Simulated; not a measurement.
Spin states of silicon monoxide, started from a rough parent molecule geometry. Each multiplicity (1, 3) was relaxed separately, from its own frozen-core CCSD(T)/6-31G geometry; that of the singlet:

```xyz
2

Si     0.8086     0.0157    -0.0046
O     -0.8086    -0.0157     0.0046
```

Charge 0. Energies are electronic, without zero-point terms. Runs at multiplicity 5 are not shown (unconverged, doubtful or too high), so this orders the listed states alone. The multiplicity alone is fixed; the spatial state is the one that the search reached.

What spin state does frozen-core full CI/6-31G (restricted for the singlet, unrestricted otherwise) prefer here?

Singlet < triplet. The singlet lies lowest; the triplet follows 74.5 kcal/mol above it.

```
state    ΔE (kcal/mol)  <S²> of the reference  point group     bonding  Hessian
-------  -------------  ---------------------  -----------  ----------  -------
singlet            0.0                   0.00          C∞v  same bonds  minimum
triplet           74.5                   2.02          C∞v  same bonds  minimum
```

- singlet: Distances (Å): Si1–O2 1.619.
- triplet: Distances (Å): Si1–O2 1.857.

Full CI is exact only within this basis and frozen core, and gives the lowest state of the symmetry of its starting determinant.
